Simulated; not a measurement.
Compare A (`CC(C)C(N)=O`) with its isomer B (`CC(=O)N(C)C`).

Isolated molecules relaxed with PBE0-D4/def2-TZVP; ΔE leaves out vibrations. CCSD(T)/CBS is the MP2 limit (def2-TZVPP, def2-QZVPP) plus CCSD(T) − MP2 in def2-TZVPP, frozen cores. DFT in def2-TZVPP. B3LYP here is the variant with VWN-RPA as its local correlation; programs differ in this. Each species was taken in one conformer, which may not be the lowest.

A:

Z-matrix (Å, degrees):
```
C
C 1 1.523
H 1 1.092 2 110.4
H 1 1.091 2 109.8 3 -119.8
H 1 1.093 2 111.6 3 120.4
C 2 1.524 1 111.4 3 57.6
C 2 1.521 1 109.1 3 178.0
H 2 1.096 1 109.0 3 -62.7
H 6 1.093 2 111.6 1 -178.1
H 6 1.092 2 109.8 1 62.1
H 6 1.092 2 110.4 1 -57.7
N 7 1.356 2 115.7 1 119.6
O 7 1.213 2 122.1 1 -60.5
H 12 1.005 7 118.6 2 179.8
H 12 1.002 7 122.1 2 0.1
```

B:

```xyz
15

C    -0.589    1.112   -1.570
C    -0.926    0.543   -0.211
O    -2.007    0.768    0.304
N     0.021   -0.220    0.403
C    -0.260   -0.787    1.698
C     1.314   -0.533   -0.142
H    -1.453    1.682   -1.902
H    -0.379    0.327   -2.299
H     0.279    1.775   -1.529
H    -1.260   -0.485    1.999
H    -0.206   -1.881    1.660
H     0.466   -0.435    2.438
H     1.462   -0.059   -1.108
H     2.109   -0.191    0.531
H     1.430   -1.616   -0.271
```

(1) Which is lower in electronic energy at CCSD(T)/CBS, and by how much? (Estimate.)

(2) Give E(B) − E(A) in kcal/mol with BLYP-D4, HF/def2-TZVPP, B3LYP-D4, B3LYP, MP2/def2-TZVPP, PBE-D4, r2SCAN-D4. (An estimate is asked.)

(3) Does the order hold for the free energy at 298.15 K (harmonic terms from PBE0-D4)? (Estimate.)

Largest T1 diagnostic: 0.013.

## Answers

(1) The calculation gave: A, by 13.6 kcal/mol.

(2) Computed: BLYP-D4 10.9, HF/def2-TZVPP 13.7, B3LYP-D4 11.7, B3LYP 11.7, MP2/def2-TZVPP 13.9, PBE-D4 11.4, r2SCAN-D4 12.5. None reverses the order clearly.

(3) The program gave: Yes: G(B) − G(A) = +13.3 kcal/mol, for one conformer each. Modes under 60 cm⁻¹, often nearly free rotors, make the harmonic entropy too high.

From PBE to PBE0 (25 % exact exchange), in def2-TZVPP and without D4, E(B) − E(A) moves by +0.9 kcal/mol. Leaving LDA and LC-ωPBE aside and taking each functional with its dispersion term where it has one, the values, not all of them listed here, spread over 2.4 kcal/mol, from BLYP-D4 to ωB97M-V. LDA lies −1.3 kcal/mol from PBE without D4.

Wall times of runs on species here (15 atoms): BLYP-D4/def2-TZVPP single point (2 runs), 1.9 to 6 s each; wB97M-V/def2-TZVPP single point (2 runs), 3.8 to 6.5 s each; B3LYP-D4/def2-TZVPP single point (2 runs), 2.8 to 9 s each; B97M-V/def2-TZVPP single point (2 runs), 2.7 to 15 s each; CCSD(T)/def2-TZVPP single point (2 runs), 7.5 to 13 s each; PBE0-D4/def2-TZVP vibrational analysis (2 runs), 82 s to 5.4 min each. They ran on one NVIDIA H100 GPU, with 2 threads of AMD EPYC 7R13. The hosts and some GPUs were shared with other jobs. The program was a development build.
